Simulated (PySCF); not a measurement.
# AlNH4 (AlH2(NH2)) at CCSD(T)/STO-6G

Aim: the vertical singlet–triplet gap of AlNH4 (AlH2(NH2)) at CCSD(T)/STO-6G, from 2 runs. The job is set up through a Python script.

The calculation is run with PySCF 2.14.0.

5 further runs of the same task are left out: 5 set aside as unsound or not needed.

## (1) The system as given

The species is AlNH4 (6 atoms), meant as a singlet with charge 0. SMILES: `[H][Al]([H])[NH2]`. The shape comes from GFN2-xTB, which is rough for such elements, and wasn't checked as a minimum.

Bond lengths: Al1–N4 1.775 Å, Al1–H2 1.541 Å, Al1–H3 1.542 Å, N4–H5 1.014 Å, N4–H6 1.014 Å. Angles: Al1–N4–H5 127.0°, Al1–N4–H6 126.7°, H2–Al1–N4 121.7°, H3–Al1–N4 121.7°, H5–N4–H6 106.3°, H2–Al1–H3 116.6°.

## (2) The energy at CCSD(T)/STO-6G

The input, input.py:

```python
from pyscf import gto, scf, cc

mol = gto.M(
    atom='''
Al     0.411220     0.709780     0.004090
H      1.951140     0.754090     0.040220
H     -0.317540     2.068550    -0.020570
N     -0.477760    -0.827010    -0.006690
H     -0.803830    -1.337930    -0.819770
H     -0.763230    -1.367490     0.802720
''',
    basis='sto-6g',
    verbose=3,
    max_memory=1860,
    charge=0,
)

mf = scf.RHF(mol)
mf.conv_tol = 1e-10
mf.kernel()
if not mf.converged:
    mf = mf.newton().run(mf.mo_coeff, mf.mo_occ)

mycc = cc.CCSD(mf, frozen=6)
mycc.kernel()
e_t = mycc.ccsd_t()
energy = mycc.e_tot + e_t
print('E(%s) = %.9f' % ('CCSD(T)', energy))
```

On the command line:

```sh
OMP_NUM_THREADS=1 python input.py
```

Log:

```text
converged SCF energy = -297.577776411953
E(CCSD) = -297.6729081712824  E_corr = -0.09513175932898703
CCSD(T) correction = -0.000971398353030491
E(CCSD(T)) = -297.673879570
```

It took 1.4 s on 1 thread of Arm Neoverse V1, shared host; peak memory 0.1 GiB.

## (3) The triplet at the same level

The input, run.py:

```python
from pyscf import gto, cc

mol = gto.Mole()
mol.atom = '''
Al       0.411220       0.709780       0.004090
H        1.951140       0.754090       0.040220
H       -0.317540       2.068550      -0.020570
N       -0.477760      -0.827010      -0.006690
H       -0.803830      -1.337930      -0.819770
H       -0.763230      -1.367490       0.802720
'''
mol.spin = 2
mol.basis = 'sto-6g'
mol.max_memory = 1860
mol.verbose = 3
mol.build()

calc0 = mol.UHF()
calc0.conv_tol = 1e-10
calc0.kernel()
if not calc0.converged:
    calc0 = calc0.newton().run(calc0.mo_coeff, calc0.mo_occ)

mycc = cc.CCSD(calc0, frozen=6)
mycc.kernel()
e_t = mycc.ccsd_t()
etot = mycc.e_tot + e_t
print('E = %.10f Eh' % etot)
```

On the command line:

```sh
OMP_NUM_THREADS=1 python run.py
```

Log:

```text
WARN: HOMO 0.212496678106697 >= LUMO -0.255831171192461

converged SCF energy = -297.344828567264  <S^2> = 2.0214714  2S+1 = 3.0142803
E(UCCSD) = -297.4413270273141  E_corr = -0.09649846005054791
UCCSD(T) correction = -0.00116640164239645
E = -297.4424934290 Eh
```

Run time: 1.6 s. Hardware: 1 thread of Arm Neoverse V1, shared host; peak memory 0.12 GiB.

## (4) Summary of results

Level: CCSD(T)/STO-6G, 6 core orbitals frozen.

| quantity | value |
| --- | --- |
| singlet: total energy | -297.67388 Eh |
| singlet: dipole moment (Hartree–Fock density) | 0.28 D |
| singlet: HOMO energy (Hartree–Fock orbitals) | -7.02 eV |
| singlet: LUMO energy (Hartree–Fock orbitals) | 8.91 eV |
| singlet: HOMO–LUMO gap (Hartree–Fock orbitals) | 15.93 eV |
| singlet: correlation energy (6 core orbitals frozen) | -96.1 mEh |
| singlet: (T) correction | -0.97 mEh |
| singlet: T1 diagnostic | 0.007 |
| triplet: total energy | -297.44249 Eh |
| triplet: dipole moment (Hartree–Fock density) | 6.88 D |
| triplet: HOMO energy (Hartree–Fock orbitals) (highest over α and β) | 0.90 eV |
| triplet: LUMO energy (Hartree–Fock orbitals) (lowest over α and β) | 4.14 eV |
| triplet: correlation energy (6 core orbitals frozen) | -97.7 mEh |
| triplet: (T) correction | -1.17 mEh |
| triplet: ⟨S²⟩ of the reference determinant | 2.021 |
| triplet: T1 diagnostic | 0.033 |
| vertical energy of the triplet above the singlet | 6.296 eV |

What this shows: At this shape the triplet lies 6.30 eV (145 kcal/mol) above the singlet. In a minimal basis such a difference can be off by several eV, whatever the method. Mulliken charges (singlet) of the mean-field density run from -0.70 on N4 to +1.06 on Al1; they depend strongly on the basis. The triples (singlet) make up 1.0 % of the correlation energy. Mulliken charges (triplet) of the mean-field density run from -0.31 on H2 to +0.46 on Al1; they depend strongly on the basis. The triples (triplet) make up 1.2 % of the correlation energy.
